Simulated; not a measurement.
# Hydrogen shift through a shuttle

Start structure (CH$_{4}$FNOS, singlet), relaxed at PBE0-D4/def2-TZVP:

```csv
atom,x (Å),y (Å),z (Å)
H1,-1.8867,0.1402,0.4164
S2,-1.1391,1.1530,-0.0685
C3,0.3385,0.1729,-0.1339
N4,1.4076,0.8413,-0.5938
O5,0.4012,-0.9999,0.2021
H6,-0.9285,-1.6426,0.7176
F7,-1.8315,-1.8192,0.9898
H8,1.3563,1.8044,-0.8702
H9,2.2823,0.3499,-0.6595
```

The step: CH₃NOS ([NH2][C]([O])[SH]) + HF → CH₃NOS ([NH2][C]([OH])[S]) + HF; bonds formed: H1–F7, O5–H6; bonds broken: H1–S2, H6–F7. Computed with an electronic-structure code (basis: def2-TZVPP and def2-QZVPP); correlated methods freeze the cores. Extrapolation: Hartree–Fock as exp(−7.88 √X), correlation as X^−2.97. Energies below are by CCSD(T) at an estimated basis limit (MP2 extrapolated from triple and quadruple zeta, plus CCSD(T) − MP2 in triple zeta).

**Question.** What are the electronic barrier and the energy of the step, from the start structure to the end structure? (Judge from chemistry; the value comes from the calculation.)

**Answer.** By the calculation: Barrier 11.26 kcal/mol; step energy 0.64 kcal/mol (uphill); reverse barrier, their difference, 10.62 kcal/mol. Barrier and step energy count from the start structure, the reverse barrier from the end structure.

The saddle point: One imaginary mode of 1110i cm⁻¹.
```csv
pair,start (Å),saddle (Å),end (Å)
H1–F7,2.04,1.29,0.97
O5–H6,1.56,1.15,0.98
H1–S2,1.35,1.51,1.98
H6–F7,0.96,1.19,1.68
```

Zero-point energy (harmonic, PBE0-D4): ZPE is 36.95 kcal/mol at the start and 35.17 kcal/mol at the saddle, so the barrier goes from 11.26 to 9.49 kcal/mol.

The T1 diagnostic stays at or below 0.016.

Labels in which every atom is bracketed show which atoms are joined, not bond orders.

For scale, one of the runs: CCSD(T)/def2-TZVPP, 222 basis functions, launched by `dft run in.yaml --threads 4 --pin off --events-out ev --progress --plain --max-ram 9574MiB`. Time: 2.4 min of wall clock on 4 CPU threads of an Arm Neoverse V1; the host was shared. Peak host memory: 3.7 GiB.
